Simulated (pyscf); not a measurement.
`[OH][PH2]` + `[OH2]` → `[OH][PH][OH]` + `[H][H]`, a four-centre exchange (singlet surface; H–P, H–O broken, O–P, H–H formed). Optimised with ωB97X-D3(BJ)/def2-SVP in PySCF. Energies in kcal/mol from the separated reactants.

Small-basis levels: PySCF, no dispersion term, spherical d functions. 

In single points HF/6-31G* puts the saddle at 81.8 kcal/mol and the reaction energy at -1.3 kcal/mol. Should these be trusted to within a few kcal/mol? Compare with ωB97M-D3(BJ)/def2-TZVP.

ωB97M-D3(BJ)/def2-TZVP gives ΔE‡ = 56.6 kcal/mol and ΔE = -5.0 kcal/mol. HF/6-31G* lies 25.1 kcal/mol over it in the barrier and 3.8 kcal/mol over it in the reaction energy, so on this step it does not hold to within 3.0 kcal/mol. ωB97M-D3(BJ)/def2-TZVP has limits of its own. The same reactants have a lower saddle, for a swap of hydrogens between the two oxygens that only gives back HO–PH₂ + H₂O (barrier +37.9 kcal/mol at ωB97M-D3(BJ)/def2-TZVP, against +56.6 kcal/mol here). One saddle was located; it need not be the lowest between these sides.
